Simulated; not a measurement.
# Relaxing CdCo3

Method: DFT PBE, scalar-relativistic, plane waves, PAW.

The start puts CdCo3 on the BiF3 (D0_3) structure type (Fm-3m, No. 225), with Cd in place of Bi, Co in place of F, at a guessed volume.

The final relaxation ran on this input, with the default PAW datasets:

```yaml
crystal:
  lattice:
    - [0.0, 2.9753276627, 2.9753276627]
    - [2.9753276627, 0.0, 2.9753276627]
    - [2.9753276627, 2.9753276627, 0.0]
  atoms:
    - { symbol: Cd, position: [0.0, 0.0, 0.0] }
    - { symbol: Co, position: [0.5, 0.5, 0.5], spin: 1.85 }
    - { symbol: Co, position: [0.25, 0.25, 0.25], spin: 1.85 }
    - { symbol: Co, position: [0.75, 0.75, 0.75], spin: 1.85 }
basis:
  ecutwfc: 420
kpoints:
  mp_grid: { grid: [14, 14, 14] }
hamiltonian:
  xc: pbe
scf:
  occupations: { method: gaussian, width: 0.1 }
output:
  forces: true
  stress: true
  eigenvalues: true
  populations: true
magnetization:
  spin_polarized: true
relax:
  adjacent_minimum: "off"
  f_tol: 0.01
  max_steps: 80
  cell: { stress_tol: 0.05 }
```

Launched as:

```bash
dft run input.yaml --threads 1 --pin off --max-ram 2560MiB --backend cpu --events-out ev --progress --plain --runs-dir out
```

It took 120 s on 1 thread of Arm Neoverse V1, on a shared host, peak memory 0.63 GiB.

End of the output:

```
SCF converged after 6 iterations
Magnetization: 4.8425 μB (37.9212 up, 33.0788 down)
Absolute magnetization: 5.3992 μB (∫|ρ↑−ρ↓|, with the PAW one-centre terms)
Spin contamination: 0.1113 ħ² per cell (⟨S²⟩ above its minimum at these occupations)
Per-site moments (μB) at R_I (Å): [(-0.025638, 1.063132), (1.961932, 1.063132), (1.565739, 1.063132), (1.565739, 1.063132)]
Free energy (F): -23631.469499 eV
Harris-Foulkes:  -23631.469499 eV  (|F-HF|=2.18e-11)
Internal energy: -23631.444757 eV  (E = F + TS)
E sigma→0 (E₀):  -23631.457128 eV
Entropy (-TS):   -0.024742 eV (-6.186 meV/atom)
Fermi energy:    17.543112 eV
--- Per-component energies (eV) ---
  E_band       = -1118.296119
  E_kinetic    = 1859.289538
  E_local      = -11435.367284  (includes V_loc(G=0)·N_el)
  E_nonlocal   = 1405.140176
  E_hartree    = 4948.717853
  E_xc         = -651.751600
  E_vxc        = -834.564411  (∫ρ·V_xc dr)
  E_paw        = -8631.638460  (= ΣΔE_a)
  E_vpaw       = -2010.230341  (= ΣTr[D̂ρ^β])
  E_aug_tail   = 0.000256  (compensation charges beyond the density's cutoff)
  E_ewald      = -11125.835235
  E_smearing   = -0.024742  (= −TS)
  E_closure    =  0.000000  (closes the sum)
  Σ components = -23631.469499   (vs F -23631.469499, Δ=0.00e0)
--- Forces (eV/Å), atoms counted from 1 ---
  atom   1  Cd     0.00000000     0.00000000     0.00000000
  atom   2  Co     0.00000000     0.00000000     0.00000000
  atom   3  Co     0.00000000     0.00000000     0.00000000
  atom   4  Co     0.00000000     0.00000000     0.00000000
  max |Σ_I F_I| component: 1.45e-18 eV/Å
--- Stress (GPa, compression-positive) ---
        0.020388       0.000000       0.000000
        0.000000       0.020388       0.000000
        0.000000       0.000000       0.020388
  P = ⅓ Tr σ = 0.0204 GPa (0.204 kbar)
  k-point 0 ↑: bands = ["-84.9892", "-79.0897", "-78.1810", "-78.1769", "-46.0420", "-46.0420", "-46.0420", "-42.3381", "-42.3381", "-42.3381", "-41.4751", "-41.4751", "-41.4751", "-41.4530", "-41.4530", "-41.4530", "8.4114", "8.7352", "8.7352", "8.7352", "8.8254", "8.8254", "14.0503", "14.0503", "14.2665", "14.2665", "14.2665", "14.4207", "14.4207", "14.4207", "15.5961", "15.5961", "16.2073", "16.2073", "16.3765", "16.3765", "16.3765", "23.9235", "23.9235", "23.9235", "23.9592", "23.9592", "23.9592", "24.5934", "24.9181", "25.1112"]
  k-point 1 ↑: bands = ["-84.9892", "-79.0897", "-78.1810", "-78.1770", "-46.0420", "-46.0420", "-46.0420", "-42.3381", "-42.3381", "-42.3381", "-41.4748", "-41.4748", "-41.4746", "-41.4536", "-41.4533", "-41.4533", "8.4817", "8.7338", "8.7391", "8.7391", "8.8312", "8.8312", "13.9805", "13.9805", "14.2264", "14.3443", "14.3443", "14.4295", "14.4295", "14.4416", "15.5923", "15.5923", "16.1866", "16.1866", "16.3069", "16.3696", "16.3696", "22.3759", "23.3270", "23.3270", "24.1947", "24.6679", "24.6679", "24.9729", "24.9729", "25.0385"]
  k-point 2 ↑: bands = ["-84.9892", "-79.0897", "-78.1808", "-78.1772", "-46.0421", "-46.0421", "-46.0420", "-42.3382", "-42.3382", "-42.3380", "-41.4739", "-41.4739", "-41.4732", "-41.4551", "-41.4540", "-41.4540", "8.6404", "8.7488", "8.7488", "8.7822", "8.8490", "8.8490", "13.8822", "13.8822", "14.1390", "14.3607", "14.3607", "14.4566", "14.5602", "14.5602", "15.5832", "15.5832", "16.1205", "16.1287", "16.1287", "16.3471", "16.3471", "20.8641", "22.8367", "22.8367", "24.0139", "24.6151", "24.6151", "24.8764", "25.4978", "25.4978"]
  k-point 103 ↓: bands = ["-84.9939", "-76.7279", "-76.3334", "-76.3331", "-46.0470", "-46.0468", "-46.0466", "-40.0409", "-40.0364", "-40.0340", "-39.6742", "-39.6639", "-39.6569", "-39.6542", "-39.6484", "-39.6479", "8.6583", "8.7199", "8.7452", "8.9198", "8.9948", "12.5858", "13.5424", "14.0788", "14.5324", "15.7697", "15.7867", "15.9303", "15.9553", "16.7265", "16.8712", "16.9374", "17.4487", "17.6607", "17.7596", "17.8016", "17.8734", "18.0646", "18.5127", "18.5370", "25.1318", "25.3047", "26.7138", "26.8421", "32.4186", "32.4265"]
--- Relaxed structure (2 steps of the walk, 2 accepted, 1 SCFs on fresh bases) ---
  F+E_penalty+E_count = -23631.46949927 eV   max|allowed force component| = 4.409e-18 eV/Å   (the final SCF, on the basis selected at the relaxed cell)
  cell:  # Å, volume = 52.7142 Å³
    - [0.000000, 2.975997, 2.975997]
    - [2.975997, 0.000000, 2.975997]
    - [2.975997, 2.975997, 0.000000]
  atoms:
    - { symbol: Cd, position: [0.000000, 0.000000, 0.000000] }
    - { symbol: Co, position: [0.5, 0.5, 0.5] }
    - { symbol: Co, position: [0.25, 0.25, 0.25] }
    - { symbol: Co, position: [0.750000, 0.750000, 0.750000] }
--- Löwdin populations: 4 sites ---
  site symbol q [e]    m [muB]
     0     Cd     19.1004     0.0027
     1     Co     16.7991     1.9453
     2     Co     16.9637     1.5668
     3     Co     16.9637     1.5668
  spilling = 0.016521 (of n_electrons = 71.000000)
```

Absolute energies hang on the potentials; compare differences alone.

The result has space group Fm-3m (No. 225). Cd is coordinated by 8 Co at 2.58 Å and 6 Co at 2.98 Å; around Co on Wyckoff site b (1 atom of the primitive cell) lie 8 Co at 2.58 Å and 6 Cd at 2.98 Å; Co on Wyckoff site c (2 atoms of the primitive cell) has 4 Cd at 2.58 Å, 4 Co at 2.58 Å and 6 Co at 2.98 Å.

Against the elements it lies at 0.36 eV/atom. Energies over the elements count from the elements' standard structures at the same level, with no empirical corrections.

For metals, differences of a few meV/atom aren't resolved.

Symmetry constrained the relaxation, so the result can be a saddle point.